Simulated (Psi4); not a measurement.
# NH2 (SMILES [NH2]) at UB2PLYP/cc-pVTZ (density fitting for correlation)

Aim: the energy change on altering one bond length of NH2 at UB2PLYP/cc-pVTZ (density fitting for correlation), from 2 runs. 

The calculation is run with Psi4 1.11.

2 further runs of the same task are left out: 2 set aside as unsound or not needed.

## 1. Starting point

NH2 has 3 atoms, charge 0, and is taken as a doublet. As SMILES, `[NH2]`. Geometry: relaxed at GFN2-xTB.

Bond lengths: N1–H2 1.014 Å, N1–H3 1.014 Å. Angles: H2–N1–H3 110.0°.

## 2. The energy at UB2PLYP/cc-pVTZ (density fitting for correlation)

Input file h2n.py:

```python
import psi4

psi4.set_memory('1600 MB')
psi4.set_num_threads(1)
psi4.core.set_output_file('h2n.out', False)

mol = psi4.geometry("""
0 2
N
H 1 1.014137
H 1 1.014272 2 109.97515
units angstrom
symmetry c1
""")

options = {'reference': 'uks', 'puream': True, 'e_convergence': 1e-09, 'd_convergence': 1e-08, 'scf_type': 'pk', 'dft_radial_points': 99, 'dft_spherical_points': 590, 'num_frozen_docc': 1, 'maxiter': 200}
psi4.set_options(options)

result, w = psi4.energy('b2plyp/cc-pVTZ', molecule=mol, return_wfn=True)
print('E =', round(result, 9))
for k, v in sorted(psi4.core.scalar_variables().items()):
    print(f'{k:45s} {v:18.10f}')
```

On the command line:

```bash
$ python h2n.py
```

h2n.out:

```text
=> Loading Basis Set <=

    Name: CC-PVTZ
    Role: ORBITAL
    Keyword: BASIS

         ---------------------------------------------------------
                                   SCF
                              UKS Reference
                        1 Threads,   1525 MiB Core
         ---------------------------------------------------------

  ==> Geometry <==

    Molecular point group: c1
    Full point group: Cs

    Geometry (in Angstrom), charge = 0, multiplicity = 2:

       Center              X                  Y                   Z               Mass
    ------------   -----------------  -----------------  -----------------  -----------------
         N            0.059974410052     0.042005425919     0.000000000000    14.003074004430
         H            0.059974410052    -0.972131574081     0.000000000000     1.007825032230
         H           -0.893279870298     0.388493473301     0.000000000000     1.007825032230

  Running in c1 symmetry.

  Rotational constants: A =     28.25422  B =     12.12085  C =      8.48210 [cm^-1]
  Rotational constants: A = 847040.15253  B = 363374.01809  C = 254286.83105 [MHz]
  Nuclear repulsion =    7.623248653661453

  Charge       = 0
  Multiplicity = 2
  Electrons    = 9
  Nalpha       = 5
  Nbeta        = 4

  ==> Algorithm <==

  SCF Algorithm Type is PK.
  DIIS enabled.
  MOM disabled.
  Fractional occupation disabled.
  Guess Type is SAD.
  Energy threshold   = 1.00e-09
  Density threshold  = 1.00e-08
  Integral threshold = 1.00e-12

  ==> Primary Basis <==

  Basis Set: CC-PVTZ
    Blend: CC-PVTZ
    Number of shells: 22
    Number of basis functions: 58
    Number of Cartesian functions: 65
    Spherical Harmonics?: true
    Max angular momentum: 3

  ==> DFT Potential <==

   => LibXC <=

    Version 7.1.2

   => Composite Functional: B2PLYP <=

    B2PLYP Double Hybrid Exchange-Correlation Functional

    Deriv               =              1
    GGA                 =           TRUE
    Meta                =          FALSE

    Exchange Hybrid     =           TRUE
    MP2 Hybrid          =           TRUE

   => Exchange Functionals <=

    0.4700     XC_GGA_X_B88

   => Exact (HF) Exchange <=

    0.5300               HF

   => Correlation Functionals <=

    0.7300     XC_GGA_C_LYP

   => MP2 Correlation <=

    0.2700       MP2

   => LibXC Density Thresholds  <==

    XC_GGA_C_LYP:  1.00E-14
    XC_GGA_X_B88:  1.00E-15

   => Molecular Quadrature <=

    Radial Scheme          =       TREUTLER
    Pruning Scheme         =           NONE
    Nuclear Scheme         =       TREUTLER

    Blocking Scheme        =         OCTREE
    BS radius alpha        =              1
    Pruning alpha          =              1
    Radial Points          =             99
    Spherical Points       =            590
    Total Points           =         169983
    Total Blocks           =           1311
    Max Points             =            256
    Max Functions          =             58
    Weights Tolerance      =       1.00E-15

  ==> Integral Setup <==

  Using in-core PK algorithm.
   Calculation information:
      Number of atoms:                   3
      Number of AO shells:              22
      Number of primitives:             42
      Number of atomic orbitals:        65
      Number of basis functions:        58

      Integral cutoff                 1.00e-12
      Number of threads:                 1

  Performing in-core PK
  Using 2929232 doubles for integral storage.
  We computed 32131 shell quartets total.
  Whereas there are 32131 unique shell quartets.

  ==> DiskJK: Disk-Based J/K Matrices <==

    J tasked:                  Yes
    K tasked:                  Yes
    wK tasked:                  No
    Memory [MiB]:              862
    Schwarz Cutoff:          1E-12

  Cached 100.0% of DFT collocation blocks in 0.275 [GiB].

  Minimum eigenvalue in the overlap matrix is 2.6041216244E-03.
  Reciprocal condition number of the overlap matrix is 5.1652218230E-04.
    Using symmetric orthogonalization.

  ==> Pre-Iterations <==

  SCF Guess: Superposition of Atomic Densities via on-the-fly atomic UHF (no occupation information).

   -------------------------
    Irrep   Nso     Nmo
   -------------------------
     A         58      58
   -------------------------
    Total      58      58
   -------------------------

  ==> Iterations <==

                        Total Energy        Delta E     RMS |[F,P]|

   @UKS iter SAD:   -55.22124030038583   -5.52212e+01   0.00000e+00
   @UKS iter   1:   -55.73074146304063   -5.09501e-01   6.54829e-03 DIIS/ADIIS
   @UKS iter   2:   -55.75532336428791   -2.45819e-02   5.23438e-03 DIIS/ADIIS
   @UKS iter   3:   -55.79354768557043   -3.82243e-02   2.64084e-04 DIIS/ADIIS
   @UKS iter   4:   -55.79374395786911   -1.96272e-04   6.45474e-05 DIIS
   @UKS iter   5:   -55.79375945321429   -1.54953e-05   2.44336e-05 DIIS
   @UKS iter   6:   -55.79376259234372   -3.13913e-06   7.21060e-06 DIIS
   @UKS iter   7:   -55.79376293452122   -3.42178e-07   1.51447e-06 DIIS
   @UKS iter   8:   -55.79376295080129   -1.62801e-08   2.40145e-07 DIIS
   @UKS iter   9:   -55.79376295112097   -3.19680e-10   4.89773e-08 DIIS
   @UKS iter  10:   -55.79376295113155   -1.05800e-11   8.22977e-09 DIIS
  Energy and wave function converged.

  ==> Post-Iterations <==

   Electrons on quadrature grid:
      Nalpha   =    5.0000000011 ; deviation = 1.107e-09
      Nbeta    =    4.0000000006 ; deviation = 6.123e-10
      Ntotal   =    9.0000000017 ; deviation = 1.720e-09

   @Spin Contamination Metric:   4.632635134E-03
   @S^2 Expected:                7.500000000E-01
   @S^2 Observed:                7.546326351E-01
   @S   Expected:                5.000000000E-01
   @S   Observed:                5.000000000E-01

    Orbital Energies [Eh]
    ---------------------

    Alpha Occupied:

       1A    -14.859163     2A     -0.980301     3A     -0.559098
       4A     -0.395150     5A     -0.389617

    Alpha Virtual:

       6A      0.076875     7A      0.145194     8A      0.402291
       9A      0.441017    10A      0.504822    11A      0.506253
      12A      0.608377    13A      0.658673    14A      0.697980
      15A      0.738460    16A      0.815324    17A      1.030266
      18A      1.287553    19A      1.313948    20A      1.392183
      21A      1.453237    22A      1.581288    23A      1.607892
      24A      1.749656    25A      2.355203    26A      2.452019
      27A      2.955376    28A      3.130269    29A      3.204711
      30A      3.223713    31A      3.292240    32A      3.340364
      33A      3.461962    34A      3.559130    35A      3.590398
      36A      3.592234    37A      3.690498    38A      3.788996
      39A      3.947864    40A      4.001613    41A      4.027366
      42A      4.131768    43A      4.276908    44A      4.298598
      45A      4.386542    46A      4.661815    47A      4.731964
      48A      4.798363    49A      4.891858    50A      5.331521
      51A      5.657750    52A      5.661026    53A      5.713672
      54A      5.820330    55A      5.912378    56A      6.133596
      57A      6.837430    58A     11.469556

    Beta Occupied:

       1A    -14.835653     2A     -0.901933     3A     -0.542548
       4A     -0.359677

    Beta Virtual:

       5A     -0.012606     6A      0.083804     7A      0.148889
       8A      0.402574     9A      0.455834    10A      0.514598
      11A      0.598909    12A      0.617119    13A      0.672996
      14A      0.720854    15A      0.757254    16A      0.842496
      17A      1.028648    18A      1.318912    19A      1.328914
      20A      1.433319    21A      1.495872    22A      1.597151
      23A      1.613947    24A      1.771585    25A      2.354246
      26A      2.459553    27A      3.051509    28A      3.144444
      29A      3.214228    30A      3.239548    31A      3.313504
      32A      3.346483    33A      3.461250    34A      3.596305
      35A      3.596768    36A      3.597391    37A      3.688388
      38A      3.805149    39A      3.955692    40A      4.017301
      41A      4.041245    42A      4.161199    43A      4.290746
      44A      4.353288    45A      4.401045    46A      4.703047
      47A      4.794629    48A      4.863290    49A      4.919742
      50A      5.363836    51A      5.675791    52A      5.693878
      53A      5.728202    54A      5.857861    55A      5.919425
      56A      6.136770    57A      6.844980    58A     11.492130

    Final Occupation by Irrep:
              A
    DOCC [     4 ]
    SOCC [     1 ]
    NA   [     5 ]
    NB   [     4 ]

  @UKS Final Energy:   -55.79376295113155

   => Energetics <=

    Nuclear Repulsion Energy =              7.6232486536614532
    One-Electron Energy =                 -90.3894602366803781
    Two-Electron Energy =                  30.6139098564645096
    DFT Exchange-Correlation Energy =      -3.6414612245771281
    Empirical Dispersion Energy =           0.0000000000000000
    VV10 Nonlocal Energy =                  0.0000000000000000
    Total Energy =                        -55.7937629511315478

  UHF NO Occupations:
  HONO-2 :    3  A 1.9995811
  HONO-1 :    4  A 1.9983522
  HONO-0 :    5  A 1.0000000
  LUNO+0 :    6  A 0.0016478
  LUNO+1 :    7  A 0.0004189
  LUNO+2 :    8  A 0.0002504
  LUNO+3 :    9  A 0.0000008

Computation Completed

Properties will be evaluated at   0.000000,   0.000000,   0.000000 [a0]

Properties computed using the SCF density matrix

 Multipole Moments:

 ------------------------------------------------------------------------------------
     Multipole            Electronic (a.u.)      Nuclear  (a.u.)        Total (a.u.)
 ------------------------------------------------------------------------------------

 L = 1.  Multiply by 2.5417464519 to convert [e a0] to [Debye]
 Dipole X            :          0.2001216           -0.7813726           -0.5812510
 Dipole Y            :          0.1400781           -0.5472649           -0.4071868
 Dipole Z            :          0.0000000            0.0000000            0.0000000
 Magnitude           :                                                    0.7096857

 ------------------------------------------------------------------------------------

	total time  =          7 seconds =       0.12 minutes

   => Loading Basis Set <=

    Name: (CC-PVTZ AUX)
    Role: RIFIT
    Keyword: DF_BASIS_MP2

	 --------------------------------------------------------
	                          DF-MP2
	      2nd-Order Density-Fitted Moller-Plesset Theory
	              UMP2 Wavefunction,   1 Threads

	 --------------------------------------------------------

	 --------------------------------------------------------
	                 NBF =    58, NAUX =   141
	 --------------------------------------------------------
	   CLASS    FOCC     OCC    AOCC    AVIR     VIR    FVIR
	   ALPHA       1       5       4      53      53       0
	    BETA       1       4       3      54      54       0
	 --------------------------------------------------------

	-----------------------------------------------------------
	 ==================> DF-MP2 Energies <====================
	-----------------------------------------------------------
	 Reference Energy          =     -55.7937629511315478 [Eh]
	 Singles Energy            =      -0.0000000000000000 [Eh]
	 Same-Spin Energy          =      -0.0479244345003820 [Eh]
	 Opposite-Spin Energy      =      -0.1715960828960217 [Eh]
	 Correlation Energy        =      -0.2195205173964037 [Eh]
	 Total Energy              =     -56.0132834685279519 [Eh]
	-----------------------------------------------------------
	 ================> DF-SCS-MP2 Energies <==================
	-----------------------------------------------------------
	 SCS Same-Spin Scale       =       0.3333333333333333 [-]
	 SCS Opposite-Spin Scale   =       1.2000000000000000 [-]
	 SCS Same-Spin Energy      =      -0.0159748115001273 [Eh]
	 SCS Opposite-Spin Energy  =      -0.2059152994752260 [Eh]
	 SCS Correlation Energy    =      -0.2218901109753534 [Eh]
	 SCS Total Energy          =     -56.0156530621068995 [Eh]
	-----------------------------------------------------------

    B2PLYP Energy Summary
    ---------------------
    DFT Reference Energy                  =   -55.7937629511315478
    Scaled MP2 Correlation                =    -0.0592705396970290
    @Final double-hybrid DFT total energy =   -55.8530334908285795

	total time  =          0 seconds =       0.00 minutes
```

The script printed:

```text
E = -55.853033491
B2PLYP DOUBLE-HYBRID CORRECTION ENERGY             -0.0592705397
B2PLYP TOTAL ENERGY                               -55.8530334908
CURRENT ENERGY                                    -55.8530334908
CURRENT REFERENCE ENERGY                          -55.7937629511
DD SOLVATION ENERGY                                 0.0000000000
DFT FUNCTIONAL TOTAL ENERGY                       -55.7937629511
DFT TOTAL ENERGY                                  -55.8530334908
DFT VV10 ENERGY                                     0.0000000000
DFT XC ENERGY                                      -3.6414612246
DOUBLE-HYBRID CORRECTION ENERGY                    -0.0592705397
GRID ELECTRONS ALPHA                                5.0000000011
GRID ELECTRONS BETA                                 4.0000000006
GRID ELECTRONS TOTAL                                9.0000000017
NUCLEAR REPULSION ENERGY                            7.6232486537
ONE-ELECTRON ENERGY                               -90.3894602367
PCM POLARIZATION ENERGY                             0.0000000000
PE ENERGY                                           0.0000000000
SCF ITERATION ENERGY                              -55.7937629511
SCF ITERATIONS                                     10.0000000000
SCF TOTAL ENERGY                                  -55.7937629511
TWO-ELECTRON ENERGY                                30.6139098565
XC GRID RADIAL POINTS                              99.0000000000
XC GRID SPHERICAL POINTS                          590.0000000000
XC GRID TOTAL POINTS                           169983.0000000000
```

Run time: 8.1 s. Hardware: 1 thread of Intel Xeon Platinum 8275CL at 3.00GHz (Skylake/Cascade Lake), shared host; peak memory 0.54 GiB.

[end of part 1 of 2]
